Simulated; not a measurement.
A run for the program: R-B3LYP/def2-TZVPPD on C2H4 (SMILES C=C) with ghost functions, monomers drawn apart or pushed together. Files ending in .json are basis or fitting sets from the Basis Set Exchange.

Input:
```yaml
crystal:
  periodic: [false, false, false]
  atoms:
    - {symbol: C, position_ang: [0.25277183, -0.63694454, 4.93497910]}
    - {symbol: C, position_ang: [-0.18413958, 0.61153181, 4.86463489]}
    - {symbol: H, position_ang: [0.42962952, -1.12619991, 5.88522912]}
    - {symbol: H, position_ang: [0.45179566, -1.22051896, 4.04449412]}
    - {symbol: H, position_ang: [-0.36025283, 1.09932571, 3.91391369]}
    - {symbol: H, position_ang: [-0.38328046, 1.19607684, 5.75474898]}
basis:
  gaussian:
    orbitals: def2-TZVPPD.json
    ghost_atoms:
      - {symbol: C, position_ang: [-0.02385313, 0.00879321, -0.10415846]}
      - {symbol: H, position_ang: [-0.36699033, 1.00581050, -0.37762438]}
      - {symbol: H, position_ang: [0.89607436, 0.08771223, 0.47345059]}
      - {symbol: H, position_ang: [-0.78793375, -0.48643654, 0.49342690]}
      - {symbol: H, position_ang: [0.16271522, -0.57005005, -1.00766269]}
hamiltonian:
  xc: {name: B3LYP}
scf: {lower_state_search: off}
```

Output:

```
WARN dft: RAYON_NUM_THREADS=1 ignored (pool sized by the plan → 1); use --threads N
Functional definition: B3LYP
these checks for a lower state are left out or cut short: stability, starts, cluster_reference, orbital_swaps, neighbouring_geometries, increment
integrals: 0.09 GiB planned
948 factors; their error is unknown
mean field: 1.05 GiB planned
mean field evaluation 1: about -2133.5664 eV, gradient 5.0e1 eV
mean field evaluation 2: about -2130.7672 eV, gradient 5.8e1 eV
mean field evaluation 4: about -2139.5211 eV, gradient 3.8e-1 eV
mean field evaluation 8: about -2139.5093 eV, gradient 1.1e-2 eV
mean field -2139.50927539 eV, -78.6255156592 hartree, gradient 1.8e-6 eV, S^2 0.000000; 0 other end points of the search recorded, 0 dependent functions left out
reference -2139.50948361 eV, -78.6255233111 hartree; 8, 8 occupied and 239, 239 virtual orbitals, 948 factors
Total energy: -2139.50948361 eV, -78.6255233111 hartree
Checks for a lower state left out: stability, starts, cluster_reference, orbital_swaps, neighbouring_geometries, increment
```

The calculation finished and met its thresholds.

Cost: very roughly 2.6 core-seconds.
